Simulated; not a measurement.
The input, for the program:

```yaml
crystal:
  periodic: [false, false, false]
  atoms:
    - {symbol: Zr, position_ang: [0.021044, -0.000122, 0.310950]}
    - {symbol: N, position_ang: [-0.127232, 0.008252, -1.696240]}
    - {symbol: H, position_ang: [-0.109817, -0.846776, -2.294641]}
    - {symbol: H, position_ang: [-0.026708, 0.743162, -2.276427]}
basis:
  gaussian: {orbitals: def2-SVP}
magnetization: {spin_polarized: true, initial_magnetization: 3}
hamiltonian: {xc: {name: B3LYP}}
correlation: {method: ccsd_t, electrons: outside_noble_gas, diis_vectors: 1}
```

```sh
$ dft run in.yaml --threads 1 --pin off --events-out ev --progress --plain --max-ram 2393MiB
```

Log:

```
575 factors; integrals over basis functions are off by at most 1.3e-3 eV
mean field evaluation 1: about -2790.2956 eV, gradient 4.5e1 eV
mean field evaluation 2: about -2790.3662 eV, gradient 4.5e1 eV
mean field evaluation 4: about -2797.6494 eV, gradient 1.4e1 eV
mean field evaluation 8: about -2799.2413 eV, gradient 5.6e-1 eV
mean field evaluation 16: about -2799.2551 eV, gradient 4.1e-2 eV
mean field evaluation 32: about -2799.2771 eV, gradient 2.7e-6 eV
mean field evaluation 64: about -2799.2699 eV, gradient 7.9e-2 eV
mean field evaluation 96: about -2717.2004 eV, gradient 5.8e1 eV
mean field -2799.27710963 eV, -102.8715363609 hartree, gradient 2.7e-6 eV, S^2 3.753621; 7 other end points of the search recorded, 0 dependent functions left out
5 core orbitals not correlated: weight in the atoms' cores, before any rotation towards them, 0.977 or more for the frozen orbitals, at most 0.019 for the correlated occupied ones
reference -2776.21706969 eV, -102.0240955237 hartree; 7, 4 occupied and 43, 46 virtual orbitals, 575 factors
second order -6.37379163 eV of doubles, -0.31476646 eV of singles
cycle   1  -6.43519973 eV  change    2.4e-1 eV  update   9.4e-2
cycle   2  -6.64440424 eV  change   -2.1e-1 eV  update   4.3e-2
...
cycle 166  -6.72153452 eV  change   -3.6e-6 eV  update   1.6e-5
cycle 167  -6.72153232 eV  change    2.2e-6 eV  update   1.6e-5
cycle 168  -6.72153459 eV  change   -2.3e-6 eV  update   1.5e-5
cycle 169  -6.72153332 eV  change    1.3e-6 eV  update   1.5e-5
cycle 170  -6.72153570 eV  change   -2.4e-6 eV  update   1.5e-5
cycle 171  -6.72153392 eV  change    1.8e-6 eV  update   1.5e-5
cycle 172  -6.72153707 eV  change   -3.2e-6 eV  update   1.4e-5
cycle 173  -6.72153517 eV  change    1.9e-6 eV  update   1.4e-5
cycle 174  -6.72153702 eV  change   -1.8e-6 eV  update   1.4e-5
cycle 175  -6.72153596 eV  change    1.1e-6 eV  update   1.4e-5
perturbative correction -0.23728289 eV, -0.0087199852 hartree
Total energy: -2783.17588854 eV, -102.2798273993 hartree
```

Ran on 1 thread of Intel Xeon Platinum 8488C, shared host: 33 s wall, 0.19 GiB peak host memory.
